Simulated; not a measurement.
Consider the substitution at a C–O bond: `COC1(F)C=C1` + NH₃ → `NC1(F)C=C1` + CH₃OH.

Isolated molecules relaxed with PBE0-D4/def2-TZVP; ΔE leaves out vibrations. CCSD(T)/CBS is the MP2 limit (def2-TZVPP, def2-QZVPP) plus CCSD(T) − MP2 in def2-TZVPP, frozen cores. This one scheme is used for every species. Functionals use def2-TZVPP. B3LYP here is the variant with VWN-RPA as its local correlation; programs differ in this. One conformer a species, not always the lowest.

| level | ΔE (kcal/mol) | difference from CCSD(T)/CBS |
| --- | --- | --- |
| PBE-D4 | 0.9 | -0.3 |
| r2SCAN-D4 | 1.8 | 0.6 |
| PBE0-D4 | 0.8 | -0.4 |
| B3LYP-D4 | 1.2 | 0.0 |
| ωB97X-V | 1.3 | 0.1 |
| ωB97M-V | 1.2 | 0.0 |
| B2PLYP | 0.9 | -0.3 |
| PBE | 0.4 | -0.8 |
| r2SCAN | 1.6 | 0.4 |
| PBE0 | 0.3 | -0.9 |
| B3LYP | 0.5 | -0.7 |
| HF/def2-TZVPP | 1.1 | -0.1 |
| MP2/def2-TZVPP | 1.2 | 0.0 |
| SCS-MP2/def2-TZVPP | 1.1 | -0.1 |
| CCSD/def2-TZVPP | 1.2 | 0.0 |
| CCSD(T)/def2-TZVPP | 1.5 | 0.3 |
| HF/def2-QZVPP | 1.1 | -0.1 |
| MP2/def2-QZVPP | 1.0 | -0.2 |
| SCS-MP2/def2-QZVPP | 0.9 | -0.3 |
| HF/CBS(def2) | 1.1 | -0.1 |
| MP2/CBS(def2) | 0.8 | -0.4 |
| CCSD/CBS(def2) | 0.9 | -0.3 |
| CCSD(T)/CBS | 1.2 | 0 |

Largest T1 diagnostic among the species: 0.011.

CCSD(T)/CBS has its own doubt, a few kJ/mol and more with outer-core shells, so smaller differences from it don't rank the levels.

Wall times of runs on species here (4 to 11 atoms): PBE-D4/def2-TZVPP single point (4 runs), 1.1 to 3 s each; CCSD(T)/def2-TZVPP single point (4 runs), 1.6 s to 3.7 min each. They ran on 2 to 4 threads of various AMD EPYC and Arm Neoverse processors (where recorded). Some hosts were shared, and the program was a development build.
